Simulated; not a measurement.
System: chalcopyrite CuGaS2. Method: LDA (PAW).

Run with plane-wave cutoff 520 eV, 10×10×10 k mesh, Fermi–Dirac smearing 0.01 eV, no spin polarisation, scalar-relativistic PAW data made under PBE.

On both sides of the equilibrium volume: at 17.361 Å³/atom the pressure is 2.04 GPa and the direct gap at Γ 1.011 eV; at 18.070 Å³/atom they are -1.82 GPa and 0.799 eV. The fitted bulk modulus is 96.4 GPa.

Q: Work out the volume deformation potential of this gap and its pressure coefficient, in two ways.

A: a_V = dE_g/d ln V = (0.799 − 1.011)/ln(18.070/17.361) = -5.30 eV. Since dP = −B d ln V, dE_g/dP = −a_V/B = 55 meV/GPa. Straight from the pressures: (1.011 − 0.799)/(2.04 − (-1.82)) = 55 meV/GPa. At this level and over this range the gap at Γ widens under pressure.

Spin–orbit coupling is not included.
